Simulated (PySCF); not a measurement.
Vertical ionisation from total energies

System: Li$_{2}$ (SMILES [Li][Li]), singlet, at a GFN2-xTB geometry (such geometries of metal compounds can be far from the true shape). Level: M062X/6-31G run with PySCF. Sums are taken with unrounded values, so a last digit can differ.

Total energies at one geometry, open shells unrestricted:

```
state                         E (Eh)
-------------------------  ---------
charge +0, multiplicity 1  -14.98892
charge +1, multiplicity 2  -14.77974
charge +0, multiplicity 3  -14.93062
```

The neutral's highest filled level lies at -4.37 eV.

### Question
Work out the vertical ionisation energy, the singlet-triplet gap and compare with the orbital energy.

### Answer
IP = E(+1) - E(0) = 0.20917 Eh × 27.2114 eV/Eh = 5.69 eV. The triplet lies 0.05830 Eh = 1.59 eV above the singlet. The orbital estimate -ε(HOMO) = 4.37 eV lies 1.32 eV below this method's own energy difference; for the exact functional the two agree, and approximate functionals usually put the level too high, as here even M06-2X does despite its large share of exact exchange. All are values of this method in this basis, for the states on which the SCF converged; none is measured.
